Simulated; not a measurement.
**A basis-limit estimate, worked out**

An elementary step of C$_{2}$H$_{4}$OS, singlet (C₂H₄OS ([CH3][C]([O])[SH]) → C₂H₄OS (CC(O)=S); H–S broken or loosened, H–O formed or tightened). “Start” and “end” are the PBE0-D4/def2-TZVP structures reached by relaxing down either side of its saddle point, with the molecules still in contact.

Computed with an electronic-structure code (basis: def2-TZVPP and def2-QZVPP); correlated methods freeze the cores.

Energies in eV:

| quantity | end | start |
| --- | --- | --- |
| Hartree–Fock, triple zeta (X = 3) | -14980.70612 | -14980.86015 |
| Hartree–Fock, quadruple zeta (X = 4) | -14981.20376 | -14981.35681 |
| MP2 correlation, X = 3 | -20.19035 | -20.10492 |
| MP2 correlation, X = 4 | -21.71515 | -21.61460 |
| CCSD(T) correlation, X = 3 | -21.94240 | -21.88434 |

(1) Work out the step energy at the basis limit: extrapolate Hartree–Fock as E(X) = E∞ + A exp(−7.88 √X) and the MP2 correlation as E(X) = E∞ + B X^−2.97 (the exponents that Neese and Valeev fitted for def2-TZVPP and QZVPP), then add CCSD(T) − MP2 in triple zeta.

The T1 diagnostic stays at or below 0.020.

Answers

(1) Each step is linear, so take the differences first (end − start): Hartree–Fock 0.15403 (X = 3) and 0.15305 (X = 4); MP2 correlation -0.08543 and -0.10055; CCSD(T) correlation -0.05806.
Two points give E∞ = E(4) + w [E(4) − E(3)], with w = 1/(exp(7.88 (2 − √3)) − 1) = 0.1377 for Hartree–Fock and w = 1/((4/3)^2.97 − 1) = 0.7407 for the correlation.
Hartree–Fock: 0.15305 + 0.1377 × (-0.00098) = 0.1529 eV.
MP2 correlation: -0.10055 + 0.7407 × (-0.01512) = -0.1117 eV.
CCSD(T) − MP2: -0.05806 − (-0.08543) = 0.0274 eV.
Sum: 0.1529 + (-0.1117) + 0.0274 = 0.0686 eV, or 1.58 kcal/mol. Plain CCSD(T) in triple zeta gives 0.0960 eV, so the larger basis shifts the result by -0.0274 eV.

Labels in which every atom is bracketed show which atoms are joined, not bond orders.

For scale, one of the runs: CCSD(T)/def2-TZVPP, 191 basis functions, launched by `dft run in.yaml --threads 2 --pin off --events-out ev --progress --plain --max-ram 4352MiB`. Time: 35 s of wall clock on 2 CPU threads of an Intel Xeon Platinum 8488C; the host was shared. Peak host memory: 2.1 GiB.
